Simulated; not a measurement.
Program: an electronic-structure code.

Input file:

```yaml
crystal:
  periodic: [false, false, false]
  atoms:
    - { symbol: Si, position_ang: [0.50517, 0.0, -0.080042] }
    - { symbol: Cl, position_ang: [0.43332, 0.0, 2.01685] }
    - { symbol: H, position_ang: [1.938688, 0.0, -0.509357] }
    - { symbol: H, position_ang: [-0.180825, 1.227479, -0.590108] }
    - { symbol: H, position_ang: [-0.180825, -1.227479, -0.590108] }
    - { symbol: H, position_ang: [-3.151402, 0.0, 1.239796] }
    - { symbol: H, position_ang: [-2.470826, 0.0, 1.595669] }
basis:
  gaussian: { orbitals: def2-SVP }
hamiltonian:
  xc: blyp
  dispersion: d4
neb:
  order_check: false
  images: 0
  f_tol: 0.03
  max_iterations: 8
  spring: 20.0
  final_atoms:
    - { symbol: Si, position_ang: [-0.29008234, 0.0, -0.55481413] }
    - { symbol: Cl, position_ang: [-0.41502319, 0.0, 3.44388386] }
    - { symbol: H, position_ang: [0.9403727, 0.0, 0.29479779] }
    - { symbol: H, position_ang: [-0.32622171, 1.227416, -1.4130844] }
    - { symbol: H, position_ang: [-0.32622171, -1.227416, -1.4130844] }
    - { symbol: H, position_ang: [-1.50488808, 0.0, 0.33122228] }
    - { symbol: H, position_ang: [-1.18463566, 0.0, 2.39377899] }
  initial_path:
    images:
      - { positions_ang: [[0.50517, 0.0, -0.080042], [0.43332, 0.0, 2.01685], [1.938688, 0.0, -0.509357], [-0.180825, 1.227479, -0.590108], [-0.180825, -1.227479, -0.590108], [-3.151402, 0.0, 1.239796], [-2.470826, 0.0, 1.595669]] }
      - { positions_ang: [[0.40848199, 0.0, -0.05942604], [0.32588665, 0.0, 2.11345129], [1.83522697, 0.0, -0.48605024], [-0.27275375, 1.2202632, -0.57155854], [-0.27275375, -1.2202632, -0.57155854], [-2.85600767, 0.0, 1.0903876], [-2.27478043, 0.0, 1.56745447]] }
      - { positions_ang: [[0.31179397, 0.0, -0.03881008], [0.2184533, 0.0, 2.21005257], [1.73176594, 0.0, -0.46274347], [-0.36468251, 1.2130474, -0.55300908], [-0.36468251, -1.2130474, -0.55300908], [-2.56061334, 0.0, 0.9409792], [-2.07873486, 0.0, 1.53923994]] }
      - { positions_ang: [[0.21510596, 0.0, -0.01819412], [0.11101996, 0.0, 2.30665386], [1.62830492, 0.0, -0.43943671], [-0.45661126, 1.2058316, -0.53445962], [-0.45661126, -1.2058316, -0.53445962], [-2.26521901, 0.0, 0.7915708], [-1.88268929, 0.0, 1.51102541]] }
      - { positions_ang: [[0.11841795, 0.0, 0.00242184], [0.00358661, 0.0, 2.40325514], [1.52484389, 0.0, -0.41612995], [-0.54854002, 1.1986158, -0.51591016], [-0.54854002, -1.1986158, -0.51591016], [-1.96982469, 0.0, 0.6421624], [-1.68664372, 0.0, 1.48281088]] }
      - { positions_ang: [[0.02172993, 0.0, 0.0230378], [-0.10384674, 0.0, 2.49985643], [1.42138286, 0.0, -0.39282318], [-0.64046877, 1.1914, -0.4973607], [-0.64046877, -1.1914, -0.4973607], [-1.67443036, 0.0, 0.492754], [-1.49059815, 0.0, 1.45459635]] }
      - { positions_ang: [[-0.04063252, 0.0, -0.09253258], [-0.16608203, 0.0, 2.68866192], [1.32518083, 0.0, -0.25529899], [-0.57761936, 1.1986032, -0.68050544], [-0.57761936, -1.1986032, -0.68050544], [-1.6405219, 0.0, 0.46044766], [-1.42940565, 0.0, 1.64243288]] }
      - { positions_ang: [[-0.10299498, 0.0, -0.20810297], [-0.22831732, 0.0, 2.8774674], [1.2289788, 0.0, -0.11777479], [-0.51476995, 1.2058064, -0.86365018], [-0.51476995, -1.2058064, -0.86365018], [-1.60661345, 0.0, 0.42814132], [-1.36821315, 0.0, 1.83026941]] }
      - { positions_ang: [[-0.16535743, 0.0, -0.32367336], [-0.29055261, 0.0, 3.06627289], [1.13277677, 0.0, 0.0197494], [-0.45192054, 1.2130096, -1.04679492], [-0.45192054, -1.2130096, -1.04679492], [-1.57270499, 0.0, 0.39583497], [-1.30702066, 0.0, 2.01810594]] }
      - { positions_ang: [[-0.22771988, 0.0, -0.43924374], [-0.3527879, 0.0, 3.25507838], [1.03657473, 0.0, 0.1572736], [-0.38907112, 1.2202128, -1.22993966], [-0.38907112, -1.2202128, -1.22993966], [-1.53879654, 0.0, 0.36352863], [-1.24582816, 0.0, 2.20594247]] }
      - { positions_ang: [[-0.29008234, 0.0, -0.55481413], [-0.41502319, 0.0, 3.44388386], [0.9403727, 0.0, 0.29479779], [-0.32622171, 1.227416, -1.4130844], [-0.32622171, -1.227416, -1.4130844], [-1.50488808, 0.0, 0.33122228], [-1.18463566, 0.0, 2.39377899]] }
```

Launched with:

```bash
$ dft run input.yaml --threads 1 --pin off --max-ram 2048MiB --backend cpu --events-out ev --progress --plain --runs-dir out
```

Task: Does this input run?

Result: The program refused the input.

```
Error: 2 input errors — fix all and re-run
  1. invalid value for `neb.images`: must be ≥ 1; got 0
  2. invalid value for `neb.initial_path`: its number of entries is 11 where neb.images is 0 — a listed band holds both endpoints and every movable image in path order, neb.images + 2 = 2 entries, and is never re-spaced: set neb.images to 9, or list 2 entries
```

The BLYP-D4/def2-SVP path search behind this (7 atoms in its input) lasted 0.03 s of wall time on one thread of Intel Xeon 6975P-C (Granite Rapids). The host was shared, and the program was a development build.
